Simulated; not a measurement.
Input file:

```yaml
crystal:
  periodic: [false, false, false]
  atoms:
    - {symbol: Si, position_ang: [-0.124629, 0.000001, 1.681959]}
    - {symbol: As, position_ang: [0.057778, 0.000000, -0.667422]}
    - {symbol: H, position_ang: [0.561776, -1.209969, 2.222531]}
    - {symbol: H, position_ang: [0.561775, 1.209971, 2.222530]}
    - {symbol: H, position_ang: [-0.972792, -1.104005, -0.850585]}
    - {symbol: H, position_ang: [-0.972793, 1.104003, -0.850586]}
basis:
  gaussian: {orbitals: STO-3G}
total_charge: 1
magnetization: {spin_polarized: false, initial_magnetization: 2}
correlation: {method: fic_nevpt4_sd, electrons: outside_noble_gas, active_space: {window: {electrons: 6, orbitals: 7}, states: [{multiplicity: 3, weights: [0.5, 1, 0.5, 1]}, {multiplicity: 5, weights: [1]}], root: 0}}
accuracy: high
```

```sh
$ dft run in.yaml --threads 1 --pin off --events-out ev --progress --plain --max-ram 2393MiB
```

The program prints:

```
474 factors; integrals over basis functions are off by at most 5.7e-9 eV
mean field evaluation 1: about -67944.6635 eV, gradient 6.5e0 eV
mean field evaluation 2: about -67944.6850 eV, gradient 6.5e0 eV
mean field evaluation 4: about -67945.2409 eV, gradient 3.9e-1 eV
mean field evaluation 8: about -67945.2437 eV, gradient 4.3e-7 eV
mean field -67945.24365564 eV, -2496.9416494045 hartree, gradient 1.9e-8 eV, S^2 2.000000; 0 other end points of the search recorded, 0 dependent functions left out
reference -67945.24365564 eV, -2496.9416494045 hartree; 26, 24 occupied and 5, 7 virtual orbitals, 474 factors
state -67945.90019497 eV, -2496.9657767797 hartree
state -67943.20403135 eV, -2496.8666945943 hartree
state -67941.99397212 eV, -2496.8222257380 hartree
state -67938.91514599 eV, -2496.7090809644 hartree
state -67945.90019497 eV, -2496.9657767797 hartree; corrected -67947.65346457 eV, -2497.0302082492 hartree
state -67943.20403135 eV, -2496.8666945943 hartree; corrected -67945.16771924 eV, -2496.9388587932 hartree
state -67941.99397212 eV, -2496.8222257380 hartree; corrected -67944.15096885 eV, -2496.9014939056 hartree
state -67938.91514599 eV, -2496.7090809644 hartree; corrected -67940.90294924 eV, -2496.7821313865 hartree
state -67936.32331760 eV, -2496.6138330280 hartree
state -67936.32331760 eV, -2496.6138330280 hartree; corrected -67938.11909964 eV, -2496.6798268005 hartree
Total energy: -67947.65346457 eV, -2497.0302082492 hartree
```

Natural occupations, averaged over the states: 1.8328 1.4774 1.3596 0.7939 0.4970 0.0264 0.0127.

Ran on 1 thread of Arm Neoverse V2, shared host: 11 s wall, 0.22 GiB peak host memory.
